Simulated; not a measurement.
Species: HF, charge 0, singlet. HF (fluorane, SMILES F).
wB97X-D3(BJ)/def2-SVP geometry:
```xyz
2

F      0.0000     0.0000    -0.0923
H      0.0000     0.0000     0.8305
```

Hartree-Fock and MP2 correlation energies in hartree. Radicals and triplets start from unrestricted determinants; spin-orbit coupling is neglected. Correlated methods leave the cores frozen. No relativity.

```tsv
basis	X	E(HF)	E(corr, MP2)
cc-pVTZ	3	-100.05771	-0.27205
cc-pVQZ	4	-100.06737	-0.29780
cc-pV5Z	5	-100.07012	withheld
```

Question: Fit E(corr) = E∞ + A/X³ to X = 3 and 4, predict X = 5, and compare with the run.

Answer: A = (-0.27205 - (-0.29780))/(1/27 - 1/64) = 1.2026; E∞ = -0.29780 - A/64 = -0.31659; at X = 5, E∞ + A/125 = -0.30697. The run gave -0.30859, 1.62 mEh below the prediction. The same form on X = 4 and 5 gives E∞ = -0.31991, 3.32 mEh below the first estimate.
